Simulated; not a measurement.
# doublet CHF+: levels of theory compared

We compute a comparison of 6 runs (U-revPBE/STO-3G, UB2PLYP/STO-3G, UBHLYP/STO-3G, UHSE06/STO-3G, UCCSDT/STO-3G, UCCSD/STO-3G) of doublet CHF+. 

Program for the calculation: unnamed code.

55 further runs of the same task are left out: 6 that didn't finish, 49 set aside as unsound or not needed.

### Step 1. Starting point

The species is CHF+ (3 atoms), meant as a doublet with charge +1. As SMILES of the parent species, `[CH]F`. The shape is that of a GFN2-xTB optimisation. That shape belongs to the parent species and isn't relaxed for this state.

Bond lengths: C1–F2 1.316 Å, C1–H3 1.069 Å. Angles: F2–C1–H3 121.3°.

### Step 2. A single-point energy at U-revPBE/STO-3G (run 1)

Input file input.yaml:

```yaml
crystal:
  periodic: [false, false, false]
  atoms:
    - {symbol: C, position_ang: [-0.128130, -0.359190, -0.106370]}
    - {symbol: F, position_ang: [0.969610, -0.011280, 0.530170]}
    - {symbol: H, position_ang: [-0.841470, 0.370470, -0.423800]}
basis:
  gaussian:
    orbitals: STO-3G
total_charge: 1
magnetization:
  spin_polarized: true
  initial_magnetization: 1
accuracy: high
hamiltonian:
  xc: {name: revPBE}
```

Launch:

```sh
dft run input.yaml --threads 1 --pin off --max-ram 2610MiB --events-out events.jsonl --progress --plain --runs-dir runs
```

Log:

```text
Warning: RAYON_NUM_THREADS=1 ignored (pool sized by the plan → 1); use --threads N
Functional definition: revPBE
  name "revPBE"
  parameter kappa = 1.245
  parameter beta = 0.06672455060314922
  exchange = pbe_x(kappa = kappa, mu = beta*pi^2/3)
  correlation = pbe_c(beta = beta)
167 factors; integrals over basis functions are off by at most 2.4e-8 eV
mean field evaluation 1: about -3701.7975 eV, gradient 2.1e1 eV
mean field evaluation 2: about -3635.8090 eV, gradient 1.1e2 eV
mean field evaluation 4: about -3705.1484 eV, gradient 1.3e0 eV
mean field evaluation 8: about -3705.1104 eV, gradient 1.9e-2 eV
mean field evaluation 16: about -3705.1104 eV, gradient 1.8e-7 eV
mean field -3705.11038624 eV, -136.1602952804 hartree, gradient 4.1e-8 eV, S^2 0.753297; 0 other end points of the search recorded, 0 dependent functions left out
reference -3705.11038762 eV, -136.1602953310 hartree; 8, 7 occupied and 3, 4 virtual orbitals, 167 factors
Total energy: -3705.11038762 eV, -136.1602953310 hartree
```

It took 0.72 s on 1 thread of Arm Neoverse V1, shared host; peak memory 0.095 GiB.

### Step 3. The energy at UB2PLYP/STO-3G (run 2)

Input file job.yaml:

```yaml
crystal:
  periodic: [false, false, false]
  atoms:
    - {symbol: C, position_ang: [-0.128130, -0.359190, -0.106370]}
    - {symbol: F, position_ang: [0.969610, -0.011280, 0.530170]}
    - {symbol: H, position_ang: [-0.841470, 0.370470, -0.423800]}
basis:
  gaussian:
    orbitals: STO-3G
magnetization:
  spin_polarized: true
  initial_magnetization: 1
correlation:
  frozen_orbitals: {C: 1, F: 1, H: 0}
hamiltonian:
  xc: {name: B2PLYP}
total_charge: 1
accuracy: high
```

Launch:

```sh
dft run job.yaml --threads 1 --pin off --max-ram 2610MiB --events-out events.jsonl --progress --plain --runs-dir runs
```

Log, cut to the lines that bear on the results:

```text
Warning: RAYON_NUM_THREADS=1 ignored (pool sized by the plan → 1); use --threads N
Functional definition: B2PLYP
  name "B2PLYP"
[...]
167 factors; integrals over basis functions are off by at most 2.4e-8 eV
[...]
mean field -3700.48230555 eV, -135.9902164521 hartree, gradient 4.8e-8 eV, S^2 0.757221; 0 other end points of the search recorded, 0 dependent functions left out
2 core orbitals not correlated: weight in the atoms' cores, before any rotation towards them, 1.000 or more for the frozen orbitals, at most 0.000 for the correlated occupied ones
reference -3700.48231670 eV, -135.9902168618 hartree; 6, 5 occupied and 3, 4 virtual orbitals, 167 factors
second order -3.60156723 eV of doubles, -0.00000000 eV of singles
Total energy: -3701.45473986 eV, -136.0259527535 hartree
```

Wall time 0.82 s (1 thread of Arm Neoverse V1, shared host); peak memory 0.099 GiB.

Runs 3 to 5 aren't shown in full; the table further down has their settings and results.

### Step 4. A single-point energy at UCCSD/STO-3G (run 6)

Input file molecule.yaml:

```yaml
basis:
  gaussian: {orbitals: STO-3G}
crystal:
  periodic: [false, false, false]
  atoms:
    - {symbol: C, position_ang: [-0.128130, -0.359190, -0.106370]}
    - {symbol: F, position_ang: [0.969610, -0.011280, 0.530170]}
    - {symbol: H, position_ang: [-0.841470, 0.370470, -0.423800]}
correlation: {method: ccsd, frozen_orbitals: {C: 1, F: 1, H: 0}}
magnetization: {spin_polarized: true, initial_magnetization: 1}
accuracy: high
scf: {omitted_lower_state_checks: [cluster_reference, increment]}
total_charge: 1
```

Launch:

```sh
dft run molecule.yaml --threads 1 --pin off --max-ram 2610MiB --events-out events.jsonl --progress --plain --runs-dir runs
```

Log, cut to the lines that bear on the results:

```text
Warning: RAYON_NUM_THREADS=1 ignored (pool sized by the plan → 1); use --threads N
Functional definition: HF
  name "HF"
[...]
167 factors; integrals over basis functions are off by at most 2.4e-8 eV
[...]
mean field -3690.17679613 eV, -135.6114959661 hartree, gradient 2.2e-8 eV, S^2 0.764609; 3 other end points of the search recorded, 0 dependent functions left out
2 core orbitals not correlated: weight in the atoms' cores, before any rotation towards them, 1.000 or more for the frozen orbitals, at most 0.000 for the correlated occupied ones
reference -3690.17679613 eV, -135.6114959661 hartree; 6, 5 occupied and 3, 4 virtual orbitals, 167 factors
second order -2.24162346 eV of doubles, -0.00000000 eV of singles
cycle   1  -2.31239217 eV  change   -7.1e-2 eV  update   1.2e-1
[...]
cycle  26  -2.74897838 eV  change   7.8e-10 eV  update  8.1e-10
Total energy: -3692.92577451 eV, -135.7125190581 hartree
Checks for a lower state left out: cluster_reference, increment
```

It took 0.24 s on 1 thread of Arm Neoverse V1, shared host.

### Step 5. All runs side by side

| run | level | frozen core orbitals | energy (Eh) | ⟨S²⟩ | wall time |
| --- | --- | --- | --- | --- | --- |
| 1 | U-revPBE/STO-3G | – | -136.160295 | 0.753 | 0.72 s |
| 2 | UB2PLYP/STO-3G | 2 | -136.025953 | 0.757 | 0.82 s |
| 3 | UBHLYP/STO-3G | – | -136.129791 | 0.755 | 0.72 s |
| 4 | UHSE06/STO-3G | – | -136.050719 | 0.755 | 1 s |
| 5 | UCCSDT/STO-3G | 2 | -135.724236 | 0.765 | 0.8 s |
| 6 | UCCSD/STO-3G | 2 | -135.712519 | 0.765 | 0.24 s |

### Step 6. Results

```
                                          quantity          value
                               run 6: total energy  -135.71252 Eh
run 6: correlation energy (2 core orbitals frozen)     -101.0 mEh
          run 6: ⟨S²⟩ of the reference determinant          0.765
                              run 6: T1 diagnostic          0.039
```

Totals of different functionals can't be ranked against each other. In runs 1, 2, 3, 4, 5, 6 the basis is minimal, so the values are rough. All runs together took 4.3 s, the longest 1 s.
